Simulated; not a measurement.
A calculation on chalcopyrite ZnSnP₂ returned lattice constant a 5.650 Å, lattice parameter c 11.326 Å, equilibrium volume per atom 22.60 Å³/atom, bulk modulus 73.6 GPa, band gap 1.25 eV.

**Question.** Which level of theory produced these numbers?
A) BLYP
B) r²SCAN
C) PBE-D4
D) rVV10

**Answer.** B, r²SCAN

The others give: PBE-D4 5.630 Å, 11.299 Å, 22.38 Å³/atom, 72.1 GPa, 0.86 eV; BLYP 5.816 Å, 11.658 Å, 24.64 Å³/atom, 53.8 GPa, 0.28 eV; rVV10 5.723 Å, 11.483 Å, 23.51 Å³/atom, 64.0 GPa, 0.48 eV.

Unless a cell is named, each level is at its own relaxed cell (BLYP 24.64, PBE-D4 22.38, r²SCAN 22.60, rVV10 23.51 Å³/atom).

Spin–orbit coupling is included only where a level's name says +SOC; with heavier elements it mostly lowers gaps and can invert bands. Density-functional gaps are differences of (generalised) Kohn–Sham levels.

Caveats: the relaxation could not lower the start's symmetry, so the cell can be a saddle point above a distorted one (PBE-D4, BLYP, rVV10, r²SCAN). The program's density-functional and Hartree–Fock values are scalar-relativistic unless marked +SOC, with PAW data made under PBE.
